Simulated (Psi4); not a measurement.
# CCSD(T)/def2-SVPD run of C2H4O (acetaldehyde)

What is the vertical ionisation energy of C2H4O (acetaldehyde) at CCSD(T)/def2-SVPD? The job is set up through an ASE script.

Program for the calculation: Psi4 1.11.

### Step 1. The system as given

C2H4O: 7 atoms, total charge 0, spin state singlet. SMILES: `CC=O`. The shape is that of a PBE0-D4/def2-TZVP optimisation.

Bond lengths: C1–C2 1.494 Å, C2–O3 1.200 Å, C1–H4 1.095 Å, C1–H5 1.089 Å, C1–H6 1.095 Å, C2–H7 1.113 Å. Angles: C1–C2–O3 124.8°, C1–C2–H7 115.0°, O3–C2–H7 120.2°, C2–C1–H4 109.4°, C2–C1–H5 110.9°, C2–C1–H6 109.4°, H4–C1–H5 110.2°, H4–C1–H6 106.5°, H5–C1–H6 110.2°.

### Step 2. The energy at CCSD(T)/def2-SVPD

Input file c2h4o_ase.py:

```python
import numpy as np
from ase.calculators.psi4 import Psi4
from ase import Atoms

a = Atoms(['C', 'C', 'O', 'H', 'H', 'H', 'H'], positions=[
    [-0.499870, 0.318980, -0.256180],
    [0.667960, -0.423170, 0.307880],
    [1.559240, -0.892950, -0.343730],
    [-1.426940, -0.181110, 0.041630],
    [-0.436060, 0.378160, -1.341720],
    [-0.535360, 1.324010, 0.176110],
    [0.671030, -0.523920, 1.416030],
])
calc = Psi4(atoms=a, method='ccsd(t)', basis='def2-SVPD', memory='2200MB', num_threads=1, charge=0, multiplicity=1, label='c2h4o')
calc.psi4.set_options({'puream': True, 'e_convergence': 1e-09, 'd_convergence': 1e-08, 'scf_type': 'pk', 'num_frozen_docc': 3})
a.calc = calc

print(f'energy: {a.get_potential_energy():.6f} eV')
```

The run is started by

```sh
$ python c2h4o_ase.py
```

c2h4o.dat, cut to the lines that bear on the results:

```text
[...]
  Running in c1 symmetry.
[...]
  Nuclear repulsion =   69.998184062907569
[...]
  Multiplicity = 1
[...]
  Nalpha       = 12
  Nbeta        = 12
[...]
    Number of basis functions: 95
[...]
   @RHF iter   1:  -152.69891929907169   -6.16265e-01   4.89079e-03 ADIIS/DIIS
[...]
   @RHF iter  11:  -152.81056108619282   -3.80282e-11   9.79427e-09 DIIS
[...]
    Orbital Energies [Eh]
    ---------------------
    Doubly Occupied:
       1A    -20.563732     2A    -11.344366     3A    -11.249900
       4A     -1.388276     5A     -1.015957     6A     -0.794615
       7A     -0.680542     8A     -0.632807     9A     -0.609151
      10A     -0.564843    11A     -0.511146    12A     -0.429665
[...]
  @RHF Final Energy:  -152.81056108619282
   => Energetics <=
    Nuclear Repulsion Energy =             69.9981840629075691
    One-Electron Energy =                -346.0474920938895593
    Two-Electron Energy =                 123.2387469447891704
    Total Energy =                       -152.8105610861928199
[...]
 Multipole Moments:
 ------------------------------------------------------------------------------------
     Multipole            Electronic (a.u.)      Nuclear  (a.u.)        Total (a.u.)
 ------------------------------------------------------------------------------------
 L = 1.  Multiply by 2.5417464519 to convert [e a0] to [Debye]
 Dipole X            :          2.7373536           -3.7623327           -1.0249791
 Dipole Y            :         -1.6100186            2.1694872            0.5594686
 Dipole Z            :         -0.1288712            0.6630046            0.5341335
 Magnitude           :                                                    1.2840895
[...]
      * MP2 total energy                      = -153.285845902636879
[...]
      * CCSD total energy                     = -153.312513899373073
[...]
      * CCSD(T) total energy                  = -153.329587816357531
```

On the terminal:

```text
energy: -4172.310603 eV
```

It took 63 s on 1 thread of Intel Xeon Platinum 8175M at 2.50GHz (Skylake/Cascade Lake), shared host; peak memory 0.92 GiB.

### Step 3. The doublet cation

Input file c2h4o.xyz:

```xyz
7
C2H4O
C     -0.499870     0.318980    -0.256180
C      0.667960    -0.423170     0.307880
O      1.559240    -0.892950    -0.343730
H     -1.426940    -0.181110     0.041630
H     -0.436060     0.378160    -1.341720
H     -0.535360     1.324010     0.176110
H      0.671030    -0.523920     1.416030
```

Input file c2h4o_ase.py:

```python
import numpy as np
from ase.calculators.psi4 import Psi4
from ase.io import read

a = read('c2h4o.xyz')
calc = Psi4(atoms=a, method='ccsd(t)', basis='def2-SVPD', memory='2200MB', num_threads=1, charge=1, multiplicity=2, label='calc', reference='uhf')
calc.psi4.set_options({'puream': True, 'e_convergence': 1e-09, 'd_convergence': 1e-08, 'scf_type': 'pk', 'num_frozen_docc': 3, 'maxiter': 100})
a.calc = calc

print(f'energy: {a.get_potential_energy():.6f} eV')
```

The run is started by

```sh
$ python c2h4o_ase.py
```

calc.dat, cut to the lines that bear on the results:

```text
[...]
  Running in c1 symmetry.
[...]
  Nuclear repulsion =   69.998184062907569
[...]
  Multiplicity = 2
[...]
  Nalpha       = 12
  Nbeta        = 11
[...]
    Number of basis functions: 95
[...]
   @UHF iter   1:  -152.34235588289440   -2.59702e-01   4.13578e-03 DIIS/ADIIS
[...]
   @UHF iter  18:  -152.48101721881628   -1.28466e-11   9.99582e-09 DIIS
[...]
   @S^2 Observed:                7.772934338E-01
[...]
    Orbital Energies [Eh]
    ---------------------
    Alpha Occupied:
       1A    -21.016567     2A    -11.666587     3A    -11.502564
       4A     -1.831690     5A     -1.295316     6A     -1.137222
       7A     -1.078740     8A     -0.985010     9A     -0.967350
      10A     -0.827099    11A     -0.813461    12A     -0.800347
    Alpha Virtual:
      13A     -0.166217    14A     -0.084274    15A     -0.049222
      16A     -0.023158    17A     -0.014603    18A      0.003854
      19A      0.018984    20A      0.023140    21A      0.041170
      22A      0.073421    23A      0.076785    24A      0.091259
      25A      0.113954    26A      0.146271    27A      0.166690
[...]
  @UHF Final Energy:  -152.48101721881628
   => Energetics <=
    Nuclear Repulsion Energy =             69.9981840629075691
    One-Electron Energy =                -338.4465901902150335
    Two-Electron Energy =                 115.9673889084911735
    Total Energy =                       -152.4810172188163051
  UHF NO Occupations:
  HONO-2 :   10  A 1.9963006
  HONO-1 :   11  A 1.9928392
[...]
 Multipole Moments:
 ------------------------------------------------------------------------------------
     Multipole            Electronic (a.u.)      Nuclear  (a.u.)        Total (a.u.)
 ------------------------------------------------------------------------------------
 L = 1.  Multiply by 2.5417464519 to convert [e a0] to [Debye]
 Dipole X            :          3.1846108           -3.7623327           -0.5777219
 Dipole Y            :         -1.8925119            2.1694872            0.2769754
 Dipole Z            :          0.0676756            0.6630046            0.7306802
 Magnitude           :                                                    0.9717878
[...]
      * MP2 total energy                      = -152.895867540609032
[...]
      * CCSD total energy                     = -152.940074329133154
[...]
      * CCSD(T) total energy                     = -152.955620708831816
```

Standard output:

```text
energy: -4162.134440 eV
```

Run time: 4.1 min. Hardware: 1 thread of Intel Xeon Platinum 8175M at 2.50GHz (Skylake/Cascade Lake), shared host; peak memory 0.99 GiB.

### Step 4. Results

At CCSD(T)/def2-SVPD, 3 core orbitals frozen:

```
                                                                  quantity          value
                                               singlet C2H4O: total energy  -153.32959 Eh
                        singlet C2H4O: HOMO energy (Hartree–Fock orbitals)      -11.69 eV
                        singlet C2H4O: LUMO energy (Hartree–Fock orbitals)        2.61 eV
                      singlet C2H4O: HOMO–LUMO gap (Hartree–Fock orbitals)       14.30 eV
                singlet C2H4O: correlation energy (3 core orbitals frozen)     -519.0 mEh
                                             singlet C2H4O: (T) correction     -17.07 mEh
                                              singlet C2H4O: T1 diagnostic          0.015
                                              doublet cation: total energy  -152.95562 Eh
doublet cation: HOMO energy (Hartree–Fock orbitals) (highest over α and β)      -21.78 eV
 doublet cation: LUMO energy (Hartree–Fock orbitals) (lowest over α and β)       -6.49 eV
               doublet cation: correlation energy (3 core orbitals frozen)     -474.6 mEh
                                            doublet cation: (T) correction     -15.55 mEh
                         doublet cation: ⟨S²⟩ of the reference determinant          0.777
                                             doublet cation: T1 diagnostic          0.047
                        vertical ionisation energy (to the doublet cation)      10.176 eV
```

Removing an electron at fixed nuclei costs 10.18 eV (235 kcal/mol). The triples (singlet C2H4O) make up 3.3 % of the correlation energy. The T1 diagnostic (doublet cation) of 0.047 is above the customary mark for such species, so a single reference may not serve. The triples (doublet cation) make up 3.3 % of the correlation energy.
